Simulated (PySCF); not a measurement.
## Static response to an electric field

C4H8O.
Structure used (GFN2-xTB), in Å, numbered top down from 1:
```
atom  x, y, z in Å
C1     2.1307   -0.0197    0.3088
C2     0.6457    0.1058    0.1989
C3    -0.0799   -0.6316   -0.6291
O4    -1.4255   -0.6184   -0.8250
C5    -2.1834    0.2856   -0.0596
H6     2.5069   -0.7794   -0.3712
H7     2.4158   -0.2883    1.3261
H8     2.6113    0.9299    0.0732
H9     0.1913    0.8436    0.8433
H10    0.3718   -1.3713   -1.2768
H11   -3.2195    0.1421   -0.3615
H12   -2.0836    0.0813    1.0115
H13   -1.8860    1.3209   -0.2562
```

Level: CAM-B3LYP/def2-SVPD (PySCF), static field, nuclei fixed, core orbitals frozen in the response. The polarisability tensor in these axes (au):

```
x   69.39  1.40  5.40
y    1.40 48.15  5.09
z    5.40  5.09 48.91
```

Q: Diagonalise the tensor; give its mean and Δα, where Δα² is half the sum of the squared differences of the eigenvalues.

A: Principal values 43.13, 52.29 and 71.03 au; mean 55.49 au = 8.22 Å³ = 9.15 × 10⁻⁴⁰ C²·m²/J; Δα = 24.63 au (44 % of the mean).

Q: What is the dipole moment, and where does it point?

A: (0.00, 0.82, 0.80) D, 1.14 D in size, pointing from the negative to the positive side. Measured along this direction, the outermost atoms are H10 at the negative end and H9 at the positive end.

Q: Orientational against electronic polarisability at 250 K (dilute gas, rigid molecules)?

A: In Gaussian units μ²/3kT = 12.61 Å³ against 8.22 Å³, a ratio of 1.53; the Debye molar polarisation (4π/3)N_A(α + μ²/3kT) is 52.5 cm³/mol, leaving out the vibrational part.

Q: What are the principal values of the traceless quadrupole moment, Θ = ½Σq(3rr − r²1), about the centre of nuclear charge?

A: -2.79, -2.71, 5.50 D·Å. The values depend on the origin, since the dipole doesn't vanish. The electronic extent ⟨r²⟩ about the same centre is 552 bohr², a root-mean-square distance of 1.97 Å for the 40 electrons.

Q: Directions of the eigenvectors, and the extent of the frame along each?

A: Largest value along (0.96, 0.12, 0.26), where the nuclei span 5.79 Å; middle along (-0.26, 0.71, 0.65), 3.18 Å; least along (-0.11, -0.69, 0.71), 1.78 Å. The response follows the extents in order.

Isolated species at its GFN2-xTB geometry (one conformer only).

Run time: the TDDFT CAM-B3LYP/def2-SVPD run behind this (13 atoms in its input) took 18 s on one thread (processor not recorded).
